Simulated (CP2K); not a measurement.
# B3LYP/6-31G(d) (spherical functions) run of SiN2H6 (SMILES NN[SiH3])

We compute a single-point energy of SiN2H6. 

The results are computed with CP2K 2026.2.

6 further runs of the same task are left out: 2 that didn't finish, 4 set aside as unsound or not needed. Runs told in other sessions of the task aren't counted.

### Step 1. The molecule

The species is SiN2H6 (9 atoms), meant as a singlet with charge 0. As SMILES, `NN[SiH3]`. Geometry: relaxed at PBE0-D4/def2-TZVP. This is one conformer, not always the lowest.

Bond lengths: N1–N2 1.407 Å, N2–Si3 1.714 Å, N1–H4 1.014 Å, N1–H5 1.013 Å, N2–H6 1.005 Å, Si3–H7 1.494 Å, Si3–H8 1.491 Å, Si3–H9 1.486 Å. Some angles: N1–N2–Si3 123.5°, N1–N2–H6 112.1°, Si3–N2–H6 123.5°, N2–N1–H4 110.8°, N2–N1–H5 110.1°, N2–Si3–H7 112.3°, N2–Si3–H8 110.9°, N2–Si3–H9 107.1°, H4–N1–H5 108.5°, H7–Si3–H8 106.4°.

### Step 2. A single-point energy at B3LYP/6-31G(d) (spherical functions)

Contents of run.inp:

```
&FORCE_EVAL
 METHOD QUICKSTEP
 &DFT
  BASIS_SET_FILE_NAME ./6_31gs.basis
  POTENTIAL_FILE_NAME POTENTIAL
  CHARGE 0
  MULTIPLICITY 1
  &QS
   METHOD GAPW
   EPS_DEFAULT 1.0E-10
  &END
  &MGRID
   CUTOFF 280
   REL_CUTOFF 50
   NGRIDS 4
  &END
  &POISSON
   PERIODIC NONE
   POISSON_SOLVER WAVELET
  &END
  &SCF
   SCF_GUESS ATOMIC
   EPS_SCF 1.0E-07
   MAX_SCF 100
   ADDED_MOS 3
   &DIAGONALIZATION
    ALGORITHM STANDARD
   &END
   &MIXING
    METHOD DIRECT_P_MIXING
    ALPHA 0.4
   &END
  &END
  &XC
   &XC_FUNCTIONAL
    &HYB_GGA_XC_B3LYP
    &END
   &END
   &HF
    FRACTION 0.2
    &SCREENING
     EPS_SCHWARZ 1.0E-10
     SCREEN_ON_INITIAL_P F
    &END
    &INTERACTION_POTENTIAL
     POTENTIAL_TYPE COULOMB
    &END
    &MEMORY
     MAX_MEMORY 1050
    &END
   &END
  &END
  &PRINT
   &MOMENTS
    PERIODIC F
    REFERENCE COM
    MAX_MOMENT 1
   &END
   &MO ON
    ENERGIES T
    OCCUPATION_NUMBERS T
    NDIGITS 6
    &EACH
     QS_SCF 0
    &END
    ADD_LAST NUMERIC
   &END
   &LOWDIN ON
   &END
   &HIRSHFELD OFF
   &END
  &END
 &END
 &SUBSYS
  &CELL
   ABC [angstrom] 14 14 14
   PERIODIC NONE
  &END
  &COORD
   SCALED T
   N    0.44441786   0.57885714   0.39743929
   N    0.46393929   0.56337143   0.49478214
   Si   0.51350357   0.46017143   0.53819643
   H    0.50346786   0.56716429   0.35712500
   H    0.39215357   0.53404286   0.37511786
   H    0.45736786   0.62345000   0.53350357
   H    0.60784643   0.43850000   0.49334643
   H    0.45077500   0.37655000   0.51798214
   H    0.52551071   0.47297857   0.64287500
  &END
  &KIND N
   BASIS_SET 6-31Gs
   POTENTIAL ALL
   LEBEDEV_GRID 194
   RADIAL_GRID 100
  &END
  &KIND Si
   BASIS_SET 6-31Gs
   POTENTIAL ALL
   LEBEDEV_GRID 194
   RADIAL_GRID 100
  &END
  &KIND H
   BASIS_SET 6-31Gs
   POTENTIAL ALL
   LEBEDEV_GRID 194
   RADIAL_GRID 100
  &END
 &END
&END

&GLOBAL
 PROJECT_NAME run
 RUN_TYPE ENERGY
 PRINT_LEVEL MEDIUM
&END
```

The run is started by

```console
$ OMP_NUM_THREADS=1 cp2k.psmp -i run.inp -o run.out
```

Log:

```text
CP2K| version string:                                       CP2K version 2026.2
[...]
 GLOBAL| Method name                                                        CP2K
[...]
 GLOBAL| Run type                                                         ENERGY
[...]
 DFT| Spin restricted Kohn-Sham (RKS) calculation                            RKS
 DFT| Multiplicity                                                             1
[...]
 DFT| Charge                                                                   0
[...]
 FUNCTIONAL| HYB_GGA_XC_B3LYP:
[...]
 QS| Method:                                                                GAPW
[...]
 QS| Density cutoff [a.u.]:                                                140.0
[...]
 QS| Relative density cutoff [a.u.]:                                        25.0
[...]
                             - Atoms:                                          9
[...]
                             - Spherical basis functions:                     58
[...]
 Number of electrons:                                                         34
[...]
     1 P_Mix/Diag. 0.40E+00    5.0     0.48475543      -403.0161628362 -4.03E+02
[...]
    14 DIIS/Diag.  0.18E-06    3.0     0.00000007      -402.5647028884 -3.98E-13
  *** SCF run converged in    14 steps ***
[...]
  Overlap energy of the core charge distribution:               0.00000072511986
  Self energy of the core charge distribution:               -229.72240448431307
  Core Hamiltonian energy:                                   -173.27133132875829
  Hartree energy:                                              70.25255352360620
  Exchange-correlation energy:                                -10.64793872488717
  Hartree-Fock Exchange energy:                                -7.14922540443364
[...]
                     Mulliken Population Analysis
 #  Atom  Element  Kind  Atomic population                           Net charge
       1     N        1          7.584415                             -0.584415
       2     N        1          7.563904                             -0.563904
       3     Si       2         13.539931                              0.460069
       4     H        3          0.688326                              0.311674
       5     H        3          0.684019                              0.315981
       6     H        3          0.666201                              0.333799
       7     H        3          1.098191                             -0.098191
       8     H        3          1.091529                             -0.091529
       9     H        3          1.083484                             -0.083484
 # Total charge                             34.000000                 -0.000000
[...]
  Dipole moment [Debye]
    X=  0.1401858E+00 Y= -0.2126909E+00 Z= -0.3311885E+00  Total=      0.4178221
 ENERGY| Total FORCE_EVAL ( QS ) energy [hartree]           -402.564702888369084
[...]
```

It took 46 s on 1 thread of Intel Xeon 6975P-C (Granite Rapids), shared host; peak memory 1.2 GiB.

### Step 3. What came out

Level: B3LYP/6-31G* (spherical functions).

| quantity | value |
| --- | --- |
| total energy | -402.56470 Eh |
| dipole moment | 0.42 D |
| HOMO energy | -6.47 eV |
| LUMO energy | 0.75 eV |
| HOMO–LUMO gap | 7.21 eV |
